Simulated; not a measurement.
An input meant for the cluster BN₂ (charge 0, doublet).

```yaml
crystal:
  periodic: [false, false, false]
  atoms:
    - {symbol: B, position_ang: [0.266442, -0.725913, 0.325483]}
    - {symbol: N, position_ang: [-0.745407, 0.146927, -0.143410]}
    - {symbol: N, position_ang: [0.478965, 0.578986, -0.182074]}
basis:
  gaussian: {orbitals: "6-31++G**"}
total_charge: -2
magnetization: {spin_polarized: true, initial_magnetization: 1}
hamiltonian: {xc: {name: B97}}
scf: {lower_state_search: full}
output: {forces: true}
```

```sh
$ dft run in.yaml --threads 4 --pin off --events-out ev --progress --plain --max-ram 3916MiB
```

Output, abridged:

```
Functional definition: B97
513 factors; integrals over basis functions are off by at most 1.4e-3 eV
mean field evaluation 1: about -3566.6042 eV, gradient 9.4e1 eV
mean field evaluation 2: about -3567.2322 eV, gradient 9.4e1 eV
mean field evaluation 4: about -3631.7169 eV, gradient 4.3e1 eV
mean field evaluation 8: about -3646.6658 eV, gradient 1.5e-1 eV
mean field evaluation 16: about -3647.0147 eV, gradient 2.0e-2 eV
mean field evaluation 32: about -3647.2097 eV, gradient 8.7e-4 eV
mean field evaluation 64: about -3647.1618 eV, gradient 1.4e-2 eV
mean field evaluation 96: about -3647.1912 eV, gradient 1.2e-2 eV
mean field evaluation 128: about -3647.1911 eV, gradient 4.5e-3 eV
mean field evaluation 160: about -3647.2468 eV, gradient 4.4e-6 eV
mean field evaluation 192: about -3647.2279 eV, gradient 2.9e-1 eV
mean field evaluation 224: about -3645.4468 eV, gradient 1.5e1 eV
mean field evaluation 256: about -3604.6014 eV, gradient 8.0e1 eV
mean field evaluation 288: about -3634.1540 eV, gradient 3.4e1 eV
mean field evaluation 320: about -3646.7834 eV, gradient 4.9e-2 eV
mean field evaluation 352: about -3587.9984 eV, gradient 1.1e2 eV
a density is far from that of the atoms, so the factors are made again for it
548 factors; integrals over basis functions are off by at most 7.3e-4 eV
mean field evaluation 384: about -3647.2467 eV, gradient 5.0e-4 eV
mean field -3647.24666506 eV, -134.0338427483 hartree, gradient 2.9e-7 eV, S^2 0.750561; 0 other end points of the search recorded, 0 dependent functions left out
reference -3647.24669094 eV, -134.0338436993 hartree; 11, 10 occupied and 46, 47 virtual orbitals, 548 factors
Total energy: -3647.24669094 eV, -134.0338436993 hartree
Atom 0 at     0.266442    -0.725913     0.325483 Å, force     1.016027    -2.768143     1.241174 eV/Å
Atom 1 at    -0.745407     0.146927    -0.143410 Å, force    -0.988034     1.214680    -0.605428 eV/Å
Atom 2 at     0.478965     0.578986    -0.182074 Å, force    -0.027993     1.553463    -0.635746 eV/Å
Dipole moment:    -0.144321     0.393200    -0.176302 e Å
```

(1) Something in this input is off. What?

## Answers

(1) The charge is far from what the species holds (-2 typed, 0 meant). Self-consistency was reached. The result belongs to that input, not to the species as meant.

The calculation behind this (3 atoms in its input) took 41 s (wall time) on 4 threads of Arm Neoverse V2. The host was shared, and the program was a development build.
